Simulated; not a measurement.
Input file for the program: R-PBE0/def2-TZVPPD on C2H2 (SMILES C#C) with ghost functions, monomers drawn apart or pushed together. Files ending in .json are basis or fitting sets from the Basis Set Exchange.

Input:
```yaml
crystal:
  periodic: [false, false, false]
  atoms:
    - {symbol: C, position_ang: [0.25606074, -0.65223593, 0.03552309]}
    - {symbol: C, position_ang: [-0.09763162, 0.42388681, 0.42229838]}
    - {symbol: H, position_ang: [0.56814363, -1.60838417, -0.30810510]}
    - {symbol: H, position_ang: [-0.41640434, 1.37658497, 0.76902826]}
basis:
  gaussian:
    orbitals: def2-TZVPPD.json
    ghost_atoms:
      - {symbol: C, position_ang: [-0.62164125, 0.55645618, 6.16162137]}
      - {symbol: N, position_ang: [0.56026108, -0.26193375, 5.90614358]}
      - {symbol: H, position_ang: [-0.76388782, 0.66552509, 7.23821074]}
      - {symbol: H, position_ang: [-1.50238242, 0.04740722, 5.76726418]}
      - {symbol: H, position_ang: [-0.59538816, 1.56639149, 5.72548512]}
      - {symbol: H, position_ang: [1.39494191, 0.19184971, 6.25683723]}
      - {symbol: H, position_ang: [0.68666081, -0.39421831, 4.90981324]}
hamiltonian:
  xc: {name: PBE0}
scf: {lower_state_search: off}
```

Problem. What total energy does the run end on?

Solution. -77.2572 hartree.
